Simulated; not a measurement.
Gas-phase electronic energies from the program, PBE0-D4/def2-TZVP geometries. CCSD(T)/CBS is the MP2 limit (def2-TZVPP, def2-QZVPP) plus CCSD(T) − MP2 in def2-TZVPP, frozen cores. One conformer a species, not always the lowest.

Reaction (isomerisation): `N=C1CC1N` → `CC1N=C1N`

```csv
species,MP2/def2-TZVPP energy (Eh)
`N=C1CC1N`,-226.90014
`CC1N=C1N`,-226.92271
```

Q: Work out ΔE.

A: ΔE = (-226.92271) − (-226.90014) = -0.02257 Eh = -59.3 kJ/mol. CCSD(T)/CBS gives -49.7 kJ/mol.

Largest T1 diagnostic among the species: 0.012.

Leaving LDA and LC-ωPBE aside and taking each functional with its dispersion term where it has one, the values, not all of them listed here, spread over 5.2 kJ/mol, from B2PLYP to ωB97M-V. At CCSD(T), def2-SVP lies −6.4 kJ/mol from the extrapolated value and def2-TZVPP −0.1 kJ/mol.

Wall-clock times of runs on species here: CCSD(T)/def2-TZVPP single point (2 runs), 1.7 to 2 min each. They ran on 4 threads of Arm Neoverse V2 or Intel Xeon Platinum 8259CL. Shared hosts; development build.
